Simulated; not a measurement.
PBE against PBE0 for AlF3. Each level is taken at its own relaxed geometries (where no basis is named, def2-TZVP; DFT functionals carry a dispersion term only where D3 is named).

The structure compared is the lowest at PBE0 among those that both levels reach and that pass the checks made (modes over 15 cm⁻¹, clear bonding, no singlet with degenerate open orbitals and, where defined, T1 under 0.022 for singlets or 0.03 for open shells and <S²> within 0.1 of the pure value). Its geometry at PBE0:

```xyz
4

Al     0.0000     0.0000     0.0000
F     -1.3929    -0.8447     0.0201
F      0.0344     1.4993    -0.6363
F      1.3586    -0.6545     0.6162
```
Charge 0, spin multiplicity 1.

| quantity | PBE | r2SCAN | B3LYP (VWN5) | PBE0 | PBE − PBE0 |
|---|---|---|---|---|---|
| mean F–Al bond of the singlet (Å) | 1.647 | 1.631 | 1.635 | 1.629 | +0.018 |
| highest mode of the singlet (cm⁻¹) | 921 | 961 | 951 | 963 | -42 |
| harmonic zero-point energy of the singlet (kcal/mol) | 4.67 | 4.85 | 4.83 | 4.87 | -0.21 |

Singlets are unrestricted at PBE, r2SCAN, B3LYP (VWN5), PBE0. Only some starts were tried; other isomers or loose complexes may lie lower. Multiplicity 3 is left out (unconverged or unlike at the two levels, or too high above the lowest end found). Multiplicity 5 is left out (unconverged or unlike at the two levels, or too high above the lowest end found). Modes are matched by rank, not by symmetry. 

PBE0 is itself an approximate functional, so these are differences between two approximations. Differences are taken before rounding.
Bonds are judged by distance (1.2 times the sum of covalent radii, 1.32 for bridging hydrogen, 1.5 where pieces are held stiffly; atoms across a flat four-ring of two O, N, S or halogen bridges, and doubly bridged s-block atoms, are not joined).
